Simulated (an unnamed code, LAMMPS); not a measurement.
Ge (P6₃/mmc, No. 194, 4 atoms in the cell; start mp-1007760; another form than the element's usual one): equilibrium volume per atom by level of theory

No measured value is used here.

Task: Put these levels in order of the equilibrium volume per atom that they give for Ge (P6₃/mmc, No. 194, 4 atoms in the cell; start mp-1007760; another form than the element's usual one), smallest first: LDA (unnamed code), PBE (unnamed code), PBE-D4 (unnamed code), SNAP Ge_Zuo_JPCA2020.quadratic.snap (LAMMPS).

Result: LDA (22.17 Å³/atom), PBE-D4 (23.06 Å³/atom), SNAP Ge_Zuo_JPCA2020.quadratic.snap (23.57 Å³/atom), PBE (23.86 Å³/atom)

PBE, PBE-D4, SNAP Ge_Zuo_JPCA2020.quadratic.snap, LDA: the relaxation could not lower the start's symmetry, so the cell can be a saddle point above a distorted one. The unnamed code's density-functional and Hartree–Fock values are scalar-relativistic unless marked +SOC, with PAW data made under PBE.

Machine-learned potentials (SNAP Ge_Zuo_JPCA2020.quadratic.snap) are trained on DFT data: a solid inside that data is no test of them.

A start named mp-… is a Materials Project structure, which need not be a measured phase.
